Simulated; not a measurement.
The input, for the program:

```yaml
crystal:
  periodic: [false, false, false]
  atoms:
    - {symbol: Ge, position_ang: [0.000000, 0.000000, 0.000000]}
    - {symbol: N, position_ang: [0.000000, 0.000000, 1.821500]}
basis:
  gaussian: {orbitals: aug-cc-pVDZ}
total_charge: -1
magnetization: {spin_polarized: false, initial_magnetization: 4}
correlation: {active_space: {ras: {orbitals: [8, 4, 37], electrons: 17, max_holes: 2, max_particles: 2}, fixed_orbitals: true}}
scf: {lower_state_search: light}
```

```sh
$ dft run in.yaml --threads 1 --pin off --events-out ev --progress --plain --max-ram 2393MiB
```

(1) One thing in this input was set wrong on purpose, beside settings that are merely unusual. What is the gravest fault, and what does the program do?

## Answers

(1) Electron count of the space is wrong. How the run ends: stopped by an error.
```
640 factors; integrals over basis functions are off by at most 1.0e-3 eV
mean field evaluation 1: about -57943.0538 eV, gradient 3.0e1 eV
mean field evaluation 2: about -57943.0628 eV, gradient 3.0e1 eV
mean field evaluation 4: about -57950.2784 eV, gradient 6.1e0 eV
mean field evaluation 8: about -57950.5947 eV, gradient 6.5e-1 eV
mean field evaluation 16: about -57950.6105 eV, gradient 5.4e-2 eV
mean field evaluation 32: about -57951.5333 eV, gradient 8.1e-2 eV
mean field evaluation 64: about -57950.6106 eV, gradient 4.0e-5 eV
mean field evaluation 96: about -57948.7255 eV, gradient 7.4e0 eV
mean field evaluation 128: about -57950.6071 eV, gradient 2.9e-1 eV
mean field -57951.53354768 eV, -2129.6795769169 hartree, gradient 2.0e-6 eV, S^2 6.000000; 6 other end points of the search recorded, 0 dependent functions left out
reference -57951.53354768 eV, -2129.6795769169 hartree; 22, 18 occupied and 37, 41 virtual orbitals, 640 factors
Error: 17 electrons in 49 orbitals form no window around the highest filled level of the reference
```

The run behind this (2 atoms in its input) lasted 2.8 s of wall time on one thread of Intel Xeon 6975P-C. The host was shared, and the program was a development build.
